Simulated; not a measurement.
# Relaxing Ge2N3

The calculation used an electronic-structure code, DFT PBE, scalar-relativistic, plane waves, PAW. Cutoff 420 eV, Γ-centred k mesh, Gaussian smearing, no spin polarisation in the final step.

The start puts Ge2N3 on the tetradymite structure type (R-3m, No. 166), with Ge in place of Bi, N in place of Te, at a guessed volume.

```yaml
crystal:
  lattice:
    - [1.52938, 0.88299, 7.08945]
    - [-1.52938, 0.88299, 7.08945]
    - [0.00000, -1.76597, 7.08945]
  atoms:
    - { symbol: Ge, position: [0.40000, 0.40000, 0.40000] }
    - { symbol: Ge, position: [0.60000, 0.60000, 0.60000] }
    - { symbol: N, position: [0.00000, 0.00000, 0.00000] }
    - { symbol: N, position: [0.20950, 0.20950, 0.20950] }
    - { symbol: N, position: [0.79050, 0.79050, 0.79050] }
```

Cell and atoms relax at zero pressure; the relaxation can't lower the symmetry of the start. After a coarse first stage the cell is made exact in the group found at 0.06 Å.

Energies over the elements count from the elements' standard structures at the same level (N₂ as a molecule), with no empirical corrections.

**Question.** Which crystal results?

**Answer.** It keeps R-3m (No. 166). The result has the tetradymite structure. Conventional cell: a = 3.026 Å, c = 20.648 Å. Ge is coordinated by 3 N at 1.91 Å and 3 N at 2.25 Å; around N on Wyckoff site a (1 atom of the primitive cell) lie 6 Ge at 2.25 Å; N on Wyckoff site c (2 atoms of the primitive cell) is coordinated by 3 Ge at 1.91 Å.

```cif
data_structure
_symmetry_space_group_name_H-M 'R-3m:H'
_symmetry_Int_Tables_number 166
_cell_length_a 3.0262
_cell_length_b 3.0262
_cell_length_c 20.6482
_cell_angle_alpha 90.000
_cell_angle_beta 90.000
_cell_angle_gamma 120.000
_cell_volume 163.76
loop_
_atom_site_label
_atom_site_type_symbol
_atom_site_symmetry_multiplicity
_atom_site_Wyckoff_symbol
_atom_site_fract_x
_atom_site_fract_y
_atom_site_fract_z
_atom_site_occupancy
Ge1 Ge 6 c 0.66667 0.33333 0.73501 1
N1 N 3 a 0.00000 0.00000 0.00000 1
N2 N 6 c 0.33333 0.66667 0.89485 1
```

**Question.** What are its volume, energy, density and gap?

**Answer.** The volume per atom is 10.9 Å³. The density is 5.7 g/cm³ and the energy over the elements is 0.70 eV/atom. The gap on the 12×12×12 mesh is 0 eV (a metal).

The final run used a 12×12×12 mesh on its 5-atom cell and 0.10 eV smearing. For metals, differences of a few meV/atom aren't resolved. No dispersion correction is applied, so the spacing between layers, chains or molecules is poorly fixed, and with it the volume and density. A structure relaxed within its symmetry needn't be a true minimum.

Cost: 3 runs of about 0.92 core-minutes in all, on Intel Xeon 6975P-C (Granite Rapids) (shared hosts).